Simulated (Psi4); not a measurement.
# MgNH3O (SMILES [NH2][Mg][OH]): levels of theory compared

We compute a comparison of 6 runs (HF/STO-3G, HF/def2-SVP, B3LYP/def2-SVP, LCCSD/6-311G, MP2.5/def2-SVP) of MgNH3O. 

The results are computed with Psi4 1.11.

7 further runs of the same task are left out: 2 that didn't finish, 5 set aside as unsound or not needed.

## Step 1: The molecule

The species is MgNH3O (6 atoms), meant as a singlet with charge 0. As SMILES, `[NH2][Mg][OH]`. The shape is that of a PBE0-D4/def2-TZVP optimisation.

Bond lengths: N1–Mg2 1.882 Å, Mg2–O3 1.770 Å, N1–H4 1.009 Å, N1–H5 1.009 Å, O3–H6 0.948 Å. Angles: N1–Mg2–O3 177.6°, Mg2–N1–H4 126.4°, Mg2–N1–H5 126.4°, Mg2–O3–H6 156.3°, H4–N1–H5 107.2°.

## Step 2: The energy at HF/STO-3G (run 1)

Input file h3mgno.in:

```
memory 1600 MB

molecule {
  0 1
  N     -1.071900     0.333800    -0.957900
  Mg     0.300000    -0.141800     0.238900
  O      1.586400    -0.657900     1.340000
  H     -0.953800     0.649000    -1.908700
  H     -2.063000     0.307800    -0.772800
  H      2.244400    -0.555000     2.014100
  units angstrom
  symmetry c1
  no_reorient
  no_com
}

set globals {
  basis         STO-3G
  puream        true
  e_convergence 1e-09
  d_convergence 1e-08
  scf_type      pk
}

e_tot = energy('scf')
```

Started as:

```console
$ psi4 -i h3mgno.in -o h3mgno.out -n 1
```

h3mgno.out:

```text
[...]
  Running in c1 symmetry.
[...]
  Nuclear repulsion =   82.802292827329850
[...]
  Multiplicity = 1
[...]
  Nalpha       = 15
  Nbeta        = 15
[...]
    Number of basis functions: 22
[...]
   @RHF iter   1:  -326.30157285493704   -2.32069e+00   1.95548e-02 DIIS/ADIIS
[...]
   @RHF iter  11:  -326.43759018986742   -1.70530e-13   1.54487e-09 DIIS
[...]
    Orbital Energies [Eh]
    ---------------------
    Doubly Occupied:
       1A    -48.552756     2A    -19.968129     3A    -15.102101
       4A     -3.658794     5A     -2.099061     6A     -2.099038
       7A     -2.096478     8A     -1.067760     9A     -0.936253
      10A     -0.478426    11A     -0.440406    12A     -0.352909
      13A     -0.237913    14A     -0.233879    15A     -0.215988
[...]
  @RHF Final Energy:  -326.43759018986742
   => Energetics <=
    Nuclear Repulsion Energy =             82.8022928273298504
    One-Electron Energy =                -623.3999803283172696
    Two-Electron Energy =                 214.1600973111199551
    Total Energy =                       -326.4375901898674215
[...]
 Multipole Moments:
 ------------------------------------------------------------------------------------
     Multipole            Electronic (a.u.)      Nuclear  (a.u.)        Total (a.u.)
 ------------------------------------------------------------------------------------
 L = 1.  Multiply by 2.5417464519 to convert [e a0] to [Debye]
 Dipole X            :        -15.1203945           15.1470998            0.0267052
 Dipole Y            :          8.1956818           -7.9867385            0.2089433
 Dipole Z            :        -11.6537722           11.7429471            0.0891749
 Magnitude           :                                                    0.2287415
[...]
```

Wall time 1.3 s (1 thread of Intel Xeon 6975P-C (Granite Rapids), shared host); peak memory 0.18 GiB.

## Step 3: Energy and gradient at HF/def2-SVP (run 2)

Input file job.py:

```python
import psi4

psi4.set_memory('1600 MB')
psi4.set_num_threads(1)
psi4.core.set_output_file('output.dat', False)

geom = psi4.geometry("""
N     -1.071900     0.333800    -0.957900
Mg     0.300000    -0.141800     0.238900
O      1.586400    -0.657900     1.340000
H     -0.953800     0.649000    -1.908700
H     -2.063000     0.307800    -0.772800
H      2.244400    -0.555000     2.014100
symmetry c1
""")

psi4.set_options({
    'basis': 'def2-SVP',
    'puream': True,
    'e_convergence': 1e-09,
    'd_convergence': 1e-08,
    'scf_type': 'pk',
})

energy_value, wavefunction = psi4.gradient("hf", return_wfn=True)
psi4.oeprop(wavefunction, "QUADRUPOLE", "MAYER_INDICES", "WIBERG_LOWDIN_INDICES")
print('gradient / Eh bohr^-1')
print(energy_value.np.round(6))
print(f'energy = {wavefunction.energy():.10f} Eh')
```

Started as:

```console
$ python job.py
```

output.dat:

```text
[...]
  Running in c1 symmetry.
[...]
  Nuclear repulsion =   82.802292827329836
[...]
  Multiplicity = 1
[...]
  Nalpha       = 15
  Nbeta        = 15
[...]
    Number of basis functions: 61
[...]
   @RHF iter   1:  -330.28956749655413   -1.05318e+00   1.26101e-02 DIIS/ADIIS
[...]
   @RHF iter  11:  -330.55030738017962   -3.46745e-12   4.01572e-09 DIIS
[...]
    Orbital Energies [Eh]
    ---------------------
    Doubly Occupied:
       1A    -49.011384     2A    -20.480873     3A    -15.488680
       4A     -3.759197     5A     -2.282548     6A     -2.281999
       7A     -2.281635     8A     -1.213201     9A     -1.039006
      10A     -0.619947    11A     -0.588185    12A     -0.487577
      13A     -0.442377    14A     -0.439111    15A     -0.351573
[...]
  @RHF Final Energy:  -330.55030738017962
   => Energetics <=
    Nuclear Repulsion Energy =             82.8022928273298362
    One-Electron Energy =                -625.1706161707041929
    Two-Electron Energy =                 211.8180159631948243
    Total Energy =                       -330.5503073801795608
[...]
  -Total Gradient:
     Atom            X                  Y                   Z
    ------   -----------------  -----------------  -----------------
       1        0.004704828143    -0.001837752321     0.004097112870
       2       -0.001642929246     0.002011271340    -0.000998910038
       3       -0.009923852147    -0.003931015701    -0.010885533296
       4        0.001747855870     0.001173218130    -0.003784913023
       5       -0.003789989413    -0.000543280743     0.001925369228
       6        0.008904086792     0.003127559295     0.009646874260
[...]
 Multipole Moments:
 ------------------------------------------------------------------------------------
     Multipole            Electronic (a.u.)      Nuclear  (a.u.)        Total (a.u.)
 ------------------------------------------------------------------------------------
 L = 1.  Multiply by 2.5417464519 to convert [e a0] to [Debye]
 Dipole X            :          1.4762712           -1.5417588           -0.0654876
 Dipole Y            :         -0.4902195            0.8093933            0.3191738
 Dipole Z            :          1.2942882           -1.2619021            0.0323861
 Magnitude           :                                                    0.3274284
 L = 2.  Multiply by 1.3450342976 to convert [e a0^2] to [Debye ang]
 Quadrupole XX       :       -149.1397061          133.3425663          -15.7971398
 Quadrupole XY       :         47.2842513          -45.5192782            1.7649731
[...]
```

On the terminal:

```text
gradient / Eh bohr^-1
[[ 0.004705 -0.001838  0.004097]
 [-0.001643  0.002011 -0.000999]
 [-0.009924 -0.003931 -0.010886]
 [ 0.001748  0.001173 -0.003785]
 [-0.00379  -0.000543  0.001925]
 [ 0.008904  0.003128  0.009647]]
energy = -330.5503073802 Eh
```

Wall time 2.1 s (1 thread of Intel Xeon 6975P-C (Granite Rapids), shared host); peak memory 0.21 GiB.

Runs 3 to 5 aren't shown in full; the table further down has their settings and results.

## Step 4: A single-point energy at MP2.5/def2-SVP (density fitting, density fitting for correlation) (run 6)

Input file calc.py:

```python
import psi4

psi4.set_memory('1600 MB')
psi4.set_num_threads(1)
psi4.set_output_file('h3mgno.out', False)

mol = psi4.geometry("""
0 1
N     -1.071900     0.333800    -0.957900
Mg     0.300000    -0.141800     0.238900
O      1.586400    -0.657900     1.340000
H     -0.953800     0.649000    -1.908700
H     -2.063000     0.307800    -0.772800
H      2.244400    -0.555000     2.014100
units angstrom
""")

psi4.set_options({
    'reference': 'rhf',
    'scf_type': 'df',
    'mp_type': 'df',
})

result, w = psi4.energy('mp2.5/def2-SVP', molecule=mol, return_wfn=True)
print(f'mp2.5/def2-SVP energy: {result:.10f} Eh')
```

Started as:

```console
$ python calc.py
```

h3mgno.out:

```text
[...]
  Running in c1 symmetry.
[...]
  Nuclear repulsion =   82.802292827329836
[...]
  Multiplicity = 1
[...]
  Nalpha       = 15
  Nbeta        = 15
[...]
    Number of basis functions: 61
[...]
   @DF-RHF iter   1:  -330.28942072660152   -1.05318e+00   1.26107e-02 ADIIS/DIIS
[...]
   @DF-RHF iter  11:  -330.55020518314075   -3.52429e-12   4.00047e-09 DIIS
[...]
    Orbital Energies [Eh]
    ---------------------
    Doubly Occupied:
       1A    -49.011390     2A    -20.480843     3A    -15.488722
       4A     -3.759200     5A     -2.282549     6A     -2.281997
       7A     -2.281633     8A     -1.213181     9A     -1.039033
      10A     -0.619929    11A     -0.588212    12A     -0.487595
      13A     -0.442364    14A     -0.439080    15A     -0.351585
[...]
  @DF-RHF Final Energy:  -330.55020518314075
   => Energetics <=
    Nuclear Repulsion Energy =             82.8022928273298362
    One-Electron Energy =                -625.1703697860519924
    Two-Electron Energy =                 211.8178717755814375
    Total Energy =                       -330.5502051831407471
[...]
 Multipole Moments:
 ------------------------------------------------------------------------------------
     Multipole            Electronic (a.u.)      Nuclear  (a.u.)        Total (a.u.)
 ------------------------------------------------------------------------------------
 L = 1.  Multiply by 2.5417464519 to convert [e a0] to [Debye]
 Dipole X            :          1.4761838           -1.5417588           -0.0655750
 Dipole Y            :         -0.4901356            0.8093933            0.3192577
 Dipole Z            :          1.2942281           -1.2619021            0.0323260
 Magnitude           :                                                    0.3275218
[...]
	DF-MP2 Total Energy (a.u.)         :  -330.96211819672328
[...]
	DF-MP3 Total Energy (a.u.)         :  -330.96898280470668
[...]
```

On the terminal:

```text
mp2.5/def2-SVP energy: -330.9655505007 Eh
```

It took 1.6 s on 1 thread of Intel Xeon 6975P-C (Granite Rapids), shared host; peak memory 0.2 GiB.

## Step 5: The series

```csv
run,level,task,integration grid,energy (Eh),HOMO energy (eV),LUMO energy (eV),HOMO–LUMO gap (eV),wall time
1,HF/STO-3G,energy,–,-326.437590,-5.88,10.78,16.66,1.3 s
2,HF/def2-SVP,gradient,–,-330.550307,-9.57,1.26,10.83,2.1 s
3,B3LYP/def2-SVP,gradient,99 radial × 590 angular,-331.766372,-5.87,-1.05,4.82,7.2 s
4,LCCSD/6-311G,energy,–,-331.010068,-9.49,1.47,10.96,2.4 s
5,LCCSD/6-311G (ZORA),energy,–,-331.602453,-9.49,1.47,10.96,6.9 s
6,"MP2.5/def2-SVP (density fitting, density fitting for correlation)",energy,–,-330.965551,-9.57,1.26,10.83,1.6 s
```

## Step 6: What came out

| quantity | value |
| --- | --- |
| run 6: total energy | -330.96555 Eh |
| run 6: HOMO energy (Hartree–Fock orbitals) | -9.57 eV |
| run 6: LUMO energy (Hartree–Fock orbitals) | 1.26 eV |
| run 6: HOMO–LUMO gap (Hartree–Fock orbitals) | 10.83 eV |
| run 6: correlation energy | -415.3 mEh |

**Reading.** Over runs 1, 2, 3 the dipole moment (its size) runs from 0.58 D (HF/STO-3G) to 0.83 D (HF/def2-SVP). Over runs 1, 2, 3 the HOMO–LUMO gap runs from 4.82 eV (B3LYP/def2-SVP) to 16.66 eV (HF/STO-3G). The two ends differ in method and basis. Some runs of one species differ in core potentials or relativity; totals across that change don't compare. In run 1 the basis is minimal, so the values are rough. All runs together took 22 s, the longest 7.2 s.
